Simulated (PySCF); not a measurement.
Isomers of C3H5P.

All values: PBE0/pcSseg-1 (PySCF) at GFN2-xTB geometries, gas phase, one conformer each.

Question: Rank by HOMO–LUMO gap, highest first.
A. `[CH2:1]=[CH:2][P:3]=[CH2:4]` with C1–C2–P3–C4 180°
B. `CCC#P`
C. `CP1C=C1`
D. `[H]/[P:4]=[CH:3]\[CH:2]=[CH2:1]` with C1–C2–C3–P4 180°
E. `C#CPC`

Answer: E (7.04 eV), B (6.51 eV), C (6.33 eV), A (5.31 eV), D (4.65 eV).

Question: Rank by HOMO energy, highest first.
A. `CC1=CP1`
B. `[H]/[P:4]=[CH:3]\[CH:2]=[CH2:1]` with C1–C2–C3–P4 180°
C. `C#CPC`
D. `CCC#P`

Answer: A (-6.58 eV), B (-6.84 eV), C (-7.05 eV), D (-7.45 eV).

Question: Rank by the lowest IAO charge on any atom, lowest value first.
A. `CCC#P`
B. `C1P(C)C=1`
C. `C#CPC`
D. `CC1=CP1`
E. `[H]/[P:4]=[CH:3]\[CH:2]=[CH2:1]` with C1–C2–C3–P4 180°
F. `[CH2:1]=[CH:2][P:3]=[CH2:4]` with C1–C2–P3–C4 180°

Answer: B (-0.630 e), C (-0.600 e), F (-0.572 e), D (-0.432 e), A (-0.407 e), E (-0.357 e).

All values together:

| SMILES | μ (D) | HOMO (eV) | LUMO (eV) | lowest IAO charge (e) | highest IAO charge (e) | lowest Hirshfeld charge (e) | highest Hirshfeld charge (e) |
| --- | --- | --- | --- | --- | --- | --- | --- |
| [H]/P=C\C=C | 1.62 | -6.84 | -2.18 | -0.357 (C) | +0.190 (P) | -0.091 (C) | +0.053 (H) |
| CC1=CP1 | 1.93 | -6.58 | 0.04 | -0.432 (C) | +0.243 (P) | -0.105 (C) | +0.068 (H) |
| C#CPC | 1.23 | -7.05 | -0.01 | -0.600 (C) | +0.425 (P) | -0.159 (C) | +0.155 (P) |
| C=CP=C | 1.11 | -7.12 | -1.80 | -0.572 (C) | +0.411 (P) | -0.158 (C) | +0.112 (P) |
| CP1C=C1 | 1.42 | -6.64 | -0.31 | -0.630 (C) | +0.437 (P) | -0.184 (C) | +0.105 (P) |
| CCC#P | 1.75 | -7.45 | -0.94 | -0.407 (C) | +0.185 (P) | -0.109 (C) | +0.058 (H) |

Conformers: `[H]/[P:4]=[CH:3]\[CH:2]=[CH2:1]` with C1–C2–C3–P4 180°; `[CH2:1]=[CH:2][P:3]=[CH2:4]` with C1–C2–P3–C4 180°.

Time and hardware: 6 timed runs behind this (PBE0/pcSseg-1 NMR shielding; inputs of 9 atoms) took 5.3 to 19 s of wall time each (median 14 s), on one thread of Arm Neoverse N1 or Arm Neoverse V1 (where recorded). Some hosts were shared with other jobs.
